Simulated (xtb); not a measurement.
xtb input (GFN2-xTB):

```bash
xtb mol.xyz --gfn 2 --sp --chrg 1 --uhf 1
```
mol.xyz:
```
13

C      0.00000000    -0.00000000     0.00000000
C     -0.00417723     0.75450823     1.26976351
C     -0.00404543    -0.77165127     1.25941949
C      0.76720458     0.00862060    -1.26211027
C     -0.75898192     0.00852243    -1.26707274
H     -0.91665785     1.25361755     1.57173539
H      0.90625614     1.25373480     1.57766269
H     -0.91643948    -1.27496555     1.55459713
H      0.90647452    -1.27484830     1.56052443
H      1.26948429    -0.90074418    -1.56819650
H      1.26932686     0.92213758    -1.55584135
H     -1.25914353    -0.90090683    -1.57641846
H     -1.25930095     0.92197493    -1.56406331
```

End of the output:

```
 ---------------------------------------------------------------------------
     1   6 C    3.616 --     5 C    0.898     4 C    0.898     2 C    0.898
                             3 C    0.898
     2   6 C    3.720 --     6 H    0.932     7 H    0.932     3 C    0.911
                             1 C    0.898
     3   6 C    3.720 --     8 H    0.932     9 H    0.932     2 C    0.911
                             1 C    0.898
     4   6 C    3.720 --    11 H    0.932    10 H    0.932     5 C    0.911
                             1 C    0.898
     5   6 C    3.720 --    12 H    0.932    13 H    0.932     4 C    0.911
                             1 C    0.898
     6   1 H    0.957 --     2 C    0.932
     7   1 H    0.957 --     2 C    0.932
     8   1 H    0.957 --     3 C    0.932
     9   1 H    0.957 --     3 C    0.932
    10   1 H    0.957 --     4 C    0.932
    11   1 H    0.957 --     4 C    0.932
    12   1 H    0.957 --     5 C    0.932
    13   1 H    0.957 --     5 C    0.932
 ---------------------------------------------------------------------------

Topologies differ in total number of bonds
Writing topology from bond orders to xtbtopo.mol

molecular dipole:
                 x           y           z       tot (Debye)
 q only:        0.000      -0.000       0.000
   full:        0.000      -0.000       0.000       0.000
molecular quadrupole (traceless):
                xx          xy          yy          xz          yz          zz
 q only:       -1.952       0.000      -1.952      -0.019      -0.040       3.904
  q+dip:       -1.176       0.000      -1.176      -0.011      -0.024       2.352
   full:       -1.472       0.000      -1.472      -0.014      -0.030       2.944

           -------------------------------------------------
          | TOTAL ENERGY              -14.198977311610 Eh   |
          | GRADIENT NORM               0.019681358643 Eh/α |
Note: The following floating-point exceptions are signalling: IEEE_UNDERFLOW_FLAG IEEE_DENORMAL
normal termination of xtb
          | HOMO-LUMO GAP               9.650176002787 eV   |
           -------------------------------------------------

------------------------------------------------------------------------
------------------------------------------------------------------------
 total:
 SCF:
```
